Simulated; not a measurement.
Worked example: correlation energy of SiGeHO, doublet

Geometry: a PBE0/def2-TZVP stationary point for this spin, not checked as a minimum.

```tsv
atom	x (Å)	y (Å)	z (Å)
O	0.0000	-1.0680	-0.9129
Ge	0.0000	0.1033	0.7837
Si	0.0000	0.3821	-1.5683
H	0.0000	-1.1412	1.7137
```

Basis cc-pVTZ. Only valence electrons are correlated (noble-gas cores and the filled d shells of p-block atoms frozen), which leaves 15 electrons in 101 orbitals. R marks a restricted (for open shells ROHF) determinant, U an unrestricted one. No spin–orbit coupling is included, and no scalar relativity.

Full CI isn't at hand for all of this; UCCSDT(Q) serves as the reference, and is uncertain by about the last step of the cluster series.

Runs differ by some tens of microhartree through their thresholds and, for an open shell, their frozen cores, so steps under 0.03 kcal/mol mean nothing.

| level | total energy (hartree) |
| --- | --- |
| UHF | -2439.778119 |
| UMP2 | -2440.207064 |
| UCCSD | -2440.226912 |
| UCCSD(T) | -2440.251074 |
| UCCSDT | -2440.252313 |
| UCCSDT(Q) | -2440.254477 |

Problem. What is the correlation energy at UCCSDT(Q), and what share of it do UMP2 and UCCSD(T) recover?

Solution. E(corr) = -2440.254477 − (-2439.778119) = -0.476358 hartree = -12.962 eV. UMP2: -0.428945 / -0.476358 = 90.05 %. UCCSD(T): -0.472955 / -0.476358 = 99.29 %.

Problem. By how many kcal/mol does UCCSD(T) miss UCCSDT(Q) (1 hartree = 627.509 kcal/mol), and which steps make up the rest?

Solution. -2440.251074 − (-2440.254477) = 0.003403 hartree = 2.14 kcal/mol. Steps: UCCSDT − UCCSD(T) = -0.78, UCCSDT(Q) − UCCSDT = -1.36 kcal/mol. Differences between like states or geometries often cancel part of this.

Time and hardware: 53 timed runs behind this (inputs of 4 atoms) took 1.6 s to 2.4 min of wall time each (median 11 s), on 1 to 2 threads of AMD EPYC 7R13, plus one NVIDIA H100 GPU for 40 of the runs. Of these: PBE0/cc-pVTZ (4 runs), 2.8 to 7.5 s each on 1 to 2 threads, plus one NVIDIA H100 GPU for 3 of the runs; CCSDT(Q)/cc-pVTZ (7 runs), 18 s to 2.4 min each on one NVIDIA H100 GPU, with 2 threads. This isn't a like-for-like benchmark. The hosts and some GPUs were shared, so the times are rough. The program was a development build.
